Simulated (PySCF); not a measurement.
PySCF input (BP86/def2-TZVPD):

```python
from pyscf import gto, scf, dft

mol = gto.M(
    atom='''
    O    -0.00000000   -0.00000000   -0.71416636
    F     0.00000000    0.00000000    0.63481454
    ''',
    basis='def2-tzvpd',
    charge=0,
    spin=1,
    symmetry='C2v',
    verbose=4,
)

mf = dft.UKS(mol, xc='bp86').density_fit(auxbasis='def2-universal-jkfit')
mf.grids.level = 3
mf.conv_tol = 1e-9
mf.max_cycle = 100
mf.max_memory = 1500
mf.kernel()
if not mf.converged:
    mf = mf.newton()
    mf.kernel(mf.make_rdm1())
mf.analyze()
```

End of the output:

```
Extra cycle  E= -174.962545315254  delta_E= 3.15e-11  |g|= 1.03e-05  |ddm|= 5.42e-06
converged SCF energy = -174.962545315254  <S^2> = 0.75204217  2S+1 = 2.0020411
**** SCF Summaries ****
Total Energy =                        -174.962545315254090
Nuclear Repulsion Energy =              28.244105744002745
One-electron Energy =                 -298.290354655222245
Two-electron Energy =                   95.083703595965403
Two-electron Coulomb Energy =          113.960044872798377
DFT Exchange-Correlation Energy =      -18.876341276832974
HOMO-LUMO gap [eV] =                     0.601669685638176
Wave-function symmetry = B2
alpha occupancy for each irrep:     A1   A2   B1   B2
                                     5    0    2    2
beta  occupancy for each irrep:     A1   A2   B1   B2
                                     5    0    2    1
**** MO energy ****
alpha MO #1 (A1 #1), energy= -24.3934133809315 occ= 1
alpha MO #2 (A1 #2), energy= -18.9276635700622 occ= 1
alpha MO #3 (A1 #3), energy= -1.23609474445459 occ= 1
alpha MO #4 (A1 #4), energy= -0.873452134426884 occ= 1
alpha MO #5 (A1 #5), energy= -0.53335402924305 occ= 1
alpha MO #6 (B2 #1), energy= -0.502514736463952 occ= 1
alpha MO #7 (B1 #1), energy= -0.469880930747588 occ= 1
alpha MO #8 (B2 #2), energy= -0.335154550684272 occ= 1
alpha MO #9 (B1 #2), energy= -0.281927521953266 occ= 1
alpha MO #10 (A1 #6), energy= -0.0963613740655731 occ= 0
alpha MO #11 (A1 #7), energy= 0.0379620662662965 occ= 0
alpha MO #12 (A1 #8), energy= 0.0673517036800079 occ= 0
alpha MO #13 (B2 #3), energy= 0.0734352554510173 occ= 0
alpha MO #14 (B1 #3), energy= 0.0772442736742153 occ= 0
alpha MO #15 (A1 #9), energy= 0.128354161728275 occ= 0
alpha MO #16 (B2 #4), energy= 0.132181708488612 occ= 0
alpha MO #17 (B1 #4), energy= 0.13361338232038 occ= 0
alpha MO #18 (A1 #10), energy= 0.272737828621893 occ= 0
alpha MO #19 (A2 #1), energy= 0.322299025803397 occ= 0
alpha MO #20 (A1 #11), energy= 0.322661205860478 occ= 0
alpha MO #21 (B2 #5), energy= 0.436370492113691 occ= 0
alpha MO #22 (A1 #12), energy= 0.437306036919296 occ= 0
alpha MO #23 (B1 #5), energy= 0.442602136724279 occ= 0
alpha MO #24 (A1 #13), energy= 0.498688939211549 occ= 0
alpha MO #25 (B2 #6), energy= 0.507066866276053 occ= 0
alpha MO #26 (B1 #6), energy= 0.52814595578272 occ= 0
alpha MO #27 (A2 #2), energy= 0.540324060065686 occ= 0
alpha MO #28 (A1 #14), energy= 0.540613497642725 occ= 0
alpha MO #29 (B2 #7), energy= 0.565518318379925 occ= 0
alpha MO #30 (B1 #7), energy= 0.569702454745335 occ= 0
alpha MO #31 (A1 #15), energy= 0.593136007052522 occ= 0
alpha MO #32 (A1 #16), energy= 0.861859313489219 occ= 0
alpha MO #33 (B2 #8), energy= 0.92112790802606 occ= 0
alpha MO #34 (B1 #8), energy= 0.931482679120423 occ= 0
alpha MO #35 (A1 #17), energy= 0.982297474042241 occ= 0
alpha MO #36 (A1 #18), energy= 1.34139821255315 occ= 0
alpha MO #37 (B2 #9), energy= 1.52597207210733 occ= 0
alpha MO #38 (A1 #19), energy= 1.53902834563484 occ= 0
alpha MO #39 (A2 #3), energy= 1.53937192718819 occ= 0
alpha MO #40 (B1 #9), energy= 1.55422766729803 occ= 0
alpha MO #41 (A1 #20), energy= 1.84025911357917 occ= 0
alpha MO #42 (A1 #21), energy= 2.11726398197943 occ= 0
alpha MO #43 (A2 #4), energy= 2.11726670183116 occ= 0
alpha MO #44 (B2 #10), energy= 2.2202627237546 occ= 0
alpha MO #45 (B1 #10), energy= 2.2492474589528 occ= 0
alpha MO #46 (A1 #22), energy= 2.47622375333369 occ= 0
alpha MO #47 (B2 #11), energy= 2.54305397306447 occ= 0
alpha MO #48 (B1 #11), energy= 2.58336340617886 occ= 0
alpha MO #49 (A1 #23), energy= 2.77245384648651 occ= 0
alpha MO #50 (A1 #24), energy= 3.10669859559176 occ= 0
alpha MO #51 (B2 #12), energy= 3.26478809098802 occ= 0
alpha MO #52 (B1 #12), energy= 3.28563887357195 occ= 0
alpha MO #53 (A1 #25), energy= 3.83830985321227 occ= 0
alpha MO #54 (A1 #26), energy= 4.25751711419448 occ= 0
alpha MO #55 (A2 #5), energy= 4.88050772049548 occ= 0
alpha MO #56 (A1 #27), energy= 4.88112522239459 occ= 0
alpha MO #57 (B2 #13), energy= 4.90917931751168 occ= 0
alpha MO #58 (B1 #13), energy= 4.90979171679141 occ= 0
alpha MO #59 (B2 #14), energy= 4.99090252912222 occ= 0
alpha MO #60 (B1 #14), energy= 5.03012481828428 occ= 0
alpha MO #61 (A1 #28), energy= 5.68333509667822 occ= 0
alpha MO #62 (A1 #29), energy= 6.06655757561089 occ= 0
alpha MO #63 (A2 #6), energy= 6.06684057071872 occ= 0
alpha MO #64 (B2 #15), energy= 6.13409869139538 occ= 0
alpha MO #65 (B1 #15), energy= 6.18712335928649 occ= 0
alpha MO #66 (A1 #30), energy= 6.64538946133214 occ= 0
alpha MO #67 (B2 #16), energy= 6.65003533526949 occ= 0
alpha MO #68 (B1 #16), energy= 6.65003751424419 occ= 0
alpha MO #69 (A2 #7), energy= 6.72441501348578 occ= 0
alpha MO #70 (A1 #31), energy= 6.72450120679394 occ= 0
alpha MO #71 (B2 #17), energy= 7.25840465021236 occ= 0
alpha MO #72 (B1 #17), energy= 7.2806485327824 occ= 0
alpha MO #73 (A1 #32), energy= 8.00897489920564 occ= 0
alpha MO #74 (A2 #8), energy= 8.1989376541383 occ= 0
alpha MO #75 (A1 #33), energy= 8.1992534669988 occ= 0
alpha MO #76 (B2 #18), energy= 8.49365245956414 occ= 0
alpha MO #77 (B1 #18), energy= 8.51386921263278 occ= 0
alpha MO #78 (A1 #34), energy= 9.50713810080397 occ= 0
alpha MO #79 (A1 #35), energy= 42.8742389583513 occ= 0
alpha MO #80 (A1 #36), energy= 56.8094016182839 occ= 0
beta  MO #1 (A1 #1), energy= -24.3875511324638 occ= 1
beta  MO #2 (A1 #2), energy= -18.9072746343575 occ= 1
beta  MO #3 (A1 #3), energy= -1.21981970401624 occ= 1
beta  MO #4 (A1 #4), energy= -0.833024327775256 occ= 1
beta  MO #5 (A1 #5), energy= -0.51729845420639 occ= 1
beta  MO #6 (B1 #1), energy= -0.462715733378988 occ= 1
beta  MO #7 (B2 #1), energy= -0.458797749780228 occ= 1
beta  MO #8 (B1 #2), energy= -0.265921291900835 occ= 1
beta  MO #9 (B2 #2), energy= -0.243810338596364 occ= 0
beta  MO #10 (A1 #6), energy= -0.0766992829392095 occ= 0
beta  MO #11 (A1 #7), energy= 0.0403996368736439 occ= 0
beta  MO #12 (A1 #8), energy= 0.0708761038312625 occ= 0
beta  MO #13 (B1 #3), energy= 0.0777381460783108 occ= 0
beta  MO #14 (B2 #3), energy= 0.0798675453761576 occ= 0
beta  MO #15 (A1 #9), energy= 0.129174112491668 occ= 0
beta  MO #16 (B1 #4), energy= 0.133702886574614 occ= 0
beta  MO #17 (B2 #4), energy= 0.135188504484785 occ= 0
beta  MO #18 (A1 #10), energy= 0.274407628968653 occ= 0
beta  MO #19 (A2 #1), energy= 0.328710790581367 occ= 0
beta  MO #20 (A1 #11), energy= 0.330811086653165 occ= 0
beta  MO #21 (A1 #12), energy= 0.441193641561838 occ= 0
beta  MO #22 (B1 #5), energy= 0.442559250413867 occ= 0
[...]
```
